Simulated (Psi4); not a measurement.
# [PH2]− (phosphanide): r2SCAN/def2-TZVP (sweep point 3)

What is the energy change on altering one bond length of [PH2]− (phosphanide) at r2SCAN/def2-TZVP (sweep point 3)? 

The calculation is run with Psi4 1.11.

### Step 1. The structure to begin with

[PH2]−: 3 atoms, total charge -1, spin state singlet. As SMILES, `[PH2-]`. The coordinates come from a GFN2-xTB relaxation.

Bond lengths: P1–H2 1.345 Å, P1–H3 1.345 Å. Angles: H2–P1–H3 91.0°.

### Step 2. The energy at r2SCAN/def2-TZVP (sweep point 3)

The input, job.inp:

```
memory 1600 mb

molecule {
  -1 1
  P      0.498920    -0.293580     0.245050
  H      0.105590     0.990220     0.165130
  H     -0.604500    -0.696650    -0.410180
  symmetry c1
}

set globals {
  puream true
  scf_type pk
  dft_radial_points 99
  dft_spherical_points 590
}

e_tot = energy('r2scan/def2-TZVP')
```

On the command line:

```console
$ psi4 -n 1 job.inp job.out
```

job.out:

```text
[...]
  Running in c1 symmetry.
[...]
  Nuclear repulsion =   12.078193179372084
[...]
  Multiplicity = 1
[...]
  Nalpha       = 9
  Nbeta        = 9
[...]
    Number of basis functions: 49
[...]
   @RKS iter   1:  -342.33048908842159   -1.08022e-01   1.18707e-02 DIIS/ADIIS
[...]
   @RKS iter   7:  -342.50949752038986   -1.38820e-07   4.72682e-07 DIIS
[...]
    Orbital Energies [Eh]
    ---------------------
    Doubly Occupied:
       1A    -76.440586     2A     -6.158228     3A     -4.303486
       4A     -4.300568     5A     -4.296920     6A     -0.319473
       7A     -0.101716     8A     -0.008559     9A      0.082406
[...]
  @RKS Final Energy:  -342.50949752038986
   => Energetics <=
    Nuclear Repulsion Energy =             12.0781931793720840
    One-Electron Energy =                -502.1081815602685765
    Two-Electron Energy =                 171.6926281407334898
    DFT Exchange-Correlation Energy =     -24.1721372802269023
    Empirical Dispersion Energy =           0.0000000000000000
    VV10 Nonlocal Energy =                  0.0000000000000000
    Total Energy =                       -342.5094975203898571
[...]
 Multipole Moments:
 ------------------------------------------------------------------------------------
     Multipole            Electronic (a.u.)      Nuclear  (a.u.)        Total (a.u.)
 ------------------------------------------------------------------------------------
 L = 1.  Multiply by 2.5417464519 to convert [e a0] to [Debye]
 Dipole X            :          1.3267826           -1.5127552           -0.1859726
 Dipole Y            :         -0.7046925            0.8035019            0.0988094
 Dipole Z            :          0.0000000            0.0000000            0.0000000
 Magnitude           :                                                    0.2105923
[...]
```

Wall time 6.3 s (1 thread of Intel Xeon Platinum 8488C (Sapphire Rapids), shared host); peak memory 0.79 GiB.

### Step 3. The distorted shape, same level

The input, input.dat:

```
memory 1.6 GB

molecule {
  -1 1
  P      1.050656    -0.092036     0.572680
  H      0.657326     1.191764     0.492760
  H     -0.604500    -0.696650    -0.410180
  symmetry c1
}

set globals {
  puream true
  scf_type pk
  dft_radial_points 99
  dft_spherical_points 590
}

e = energy("r2scan/def2-TZVP")
print_variables()
```

On the command line:

```console
$ psi4 -i input.dat -o output.dat -n 1
```

output.dat:

```text
[...]
  Running in c1 symmetry.
[...]
  Nuclear repulsion =   10.051782345975223
[...]
  Multiplicity = 1
[...]
  Nalpha       = 9
  Nbeta        = 9
[...]
    Number of basis functions: 49
[...]
   @RKS iter   1:  -342.28250046664817   -2.13071e-01   1.15923e-02 DIIS/ADIIS
[...]
   @RKS iter   8:  -342.46408374296914   -4.90754e-07   9.80975e-07 DIIS
[...]
    Orbital Energies [Eh]
    ---------------------
    Doubly Occupied:
       1A    -76.490278     2A     -6.201001     3A     -4.348806
       4A     -4.343500     5A     -4.338216     6A     -0.305331
       7A     -0.073356     8A     -0.023003     9A      0.069358
[...]
  @RKS Final Energy:  -342.46408374296914
   => Energetics <=
    Nuclear Repulsion Energy =             10.0517823459752229
    One-Electron Energy =                -497.6312540748841684
    Two-Electron Energy =                 169.1592386566518371
    DFT Exchange-Correlation Energy =     -24.0438506707119828
    Empirical Dispersion Energy =           0.0000000000000000
    VV10 Nonlocal Energy =                  0.0000000000000000
    Total Energy =                       -342.4640837429691373
[...]
 Multipole Moments:
 ------------------------------------------------------------------------------------
     Multipole            Electronic (a.u.)      Nuclear  (a.u.)        Total (a.u.)
 ------------------------------------------------------------------------------------
 L = 1.  Multiply by 2.5417464519 to convert [e a0] to [Debye]
 Dipole X            :          2.6461104           -2.0953379            0.5507725
 Dipole Y            :         -0.2535867            0.6196306            0.3660439
 Dipole Z            :         -0.0000000            0.0000000           -0.0000000
 Magnitude           :                                                    0.6613157
[...]
```

It took 6.6 s on 1 thread of Intel Xeon Platinum 8488C (Sapphire Rapids), shared host; peak memory 0.78 GiB.

### Step 4. Outcome

Level: r2SCAN/def2-TZVP (sweep point 3).

```
                                                              quantity          value
                                             first shape: total energy  -342.50950 Eh
                                              first shape: HOMO energy        2.24 eV
                                              first shape: LUMO energy        6.97 eV
    first shape: HOMO–LUMO gap (to an unbound level, set by the basis)        4.73 eV
                                         distorted shape: total energy  -342.46408 Eh
                                          distorted shape: HOMO energy        1.89 eV
                                          distorted shape: LUMO energy        3.98 eV
distorted shape: HOMO–LUMO gap (to an unbound level, set by the basis)        2.09 eV
     energy change with the P1–H3 bond stretched from 1.345 to 2.018 Å       1.236 eV
```

In words: With the P1–H3 bond stretched from 1.345 to 2.018 Å the energy rises by 1.24 eV (119 kJ/mol). The first shape isn't relaxed at this level, so the change isn't measured from a minimum. The HOMO (first shape) lies at positive energy, 2.24 eV, as semi-local functionals often give for anions; only total energies tell whether the electron is bound. The HOMO (distorted shape) lies at positive energy, 1.89 eV, as semi-local functionals often give for anions; only total energies tell whether the electron is bound.
